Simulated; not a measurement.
Input (r2SCAN0/def2-TZVPD):

Input:
```yaml
crystal:
  periodic: [false, false, false]
  atoms:
    - {symbol: F, position_ang: [0.00000000, 0.00000000, 0.00000000]}
basis:
  gaussian:
    orbitals: def2-TZVPD
hamiltonian:
  xc: {name: r2SCAN0}
total_charge: -1
scf: {lower_state_search: full}
```

End of the output:

```
Functional definition: r2SCAN0
integrals: 0.00 GiB planned
197 factors; their error is unknown
mean field: 0.06 GiB planned
mean field evaluation 1: about -2688.4544 eV, gradient 1.3e2 eV
mean field evaluation 2: about -2680.3168 eV, gradient 1.7e2 eV
mean field evaluation 4: about -2716.5761 eV, gradient 1.3e0 eV
mean field evaluation 8: about -2716.5889 eV, gradient 2.5e-3 eV
mean field -2716.58890502 eV, -99.8328008895 hartree, gradient 7.9e-5 eV, S^2 0.000000; 0 other end points of the search recorded, 0 dependent functions left out
reference -2716.58891123 eV, -99.8328011175 hartree; 5, 5 occupied and 35, 35 virtual orbitals, 197 factors
Total energy: -2716.58891123 eV, -99.8328011175 hartree
```
